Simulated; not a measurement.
in.yaml

```yaml
crystal:
  periodic: [false, false, false]
  atoms:
    - {symbol: Al, position_ang: [0.000000, 0.000000, -1.981313]}
    - {symbol: O, position_ang: [0.000000, 0.000000, -0.306843]}
    - {symbol: H, position_ang: [0.000000, 0.000000, 2.288157]}
basis:
  gaussian: {orbitals: 6-31G, fitting: {mean_field: def2-universal-jkfit}}
correlation: {active_space: {window: {electrons: 8, orbitals: 6}, fixed_orbitals: true, states: [{multiplicity: 1, weights: [1, 1]}], root: 1}}
```

```sh
$ dft run in.yaml --threads 1 --pin off --events-out ev --progress --plain --max-ram 2393MiB
```

(1) Roughly how long does this take on 1 thread of Arm Neoverse V2, shared host, and how much host memory?

```
223 factors; integrals over basis functions are off by at most 1.7e-1 eV
mean field evaluation 1: about -8618.6051 eV, gradient 5.5e1 eV
mean field evaluation 2: about -8593.5672 eV, gradient 1.1e2 eV
mean field evaluation 4: about -8627.2143 eV, gradient 2.3e0 eV
mean field evaluation 8: about -8627.2498 eV, gradient 1.1e-3 eV
mean field evaluation 16: about -8625.0658 eV, gradient 5.2e0 eV
mean field evaluation 32: about -8623.0741 eV, gradient 1.1e1 eV
mean field -8627.24975837 eV, -317.0455808603 hartree, gradient 1.1e-6 eV, S^2 0.000000; 3 other end points of the search recorded, 0 dependent functions left out
reference -8627.24975837 eV, -317.0455808603 hartree; 11, 11 occupied and 13, 13 virtual orbitals, 223 factors
state -8630.97042589 eV, -317.1823128696 hartree
state -8630.34894926 eV, -317.1594740245 hartree
WARN: the results are in doubt because the space or a class takes a part of the degenerate orbitals at 1.7646 eV
Total energy: -8630.34894926 eV, -317.1594740245 hartree
In doubt: the space or a class takes a part of the degenerate orbitals at 1.7646 eV
```

Answers

(1) 0.12 s wall and 0.14 GiB.
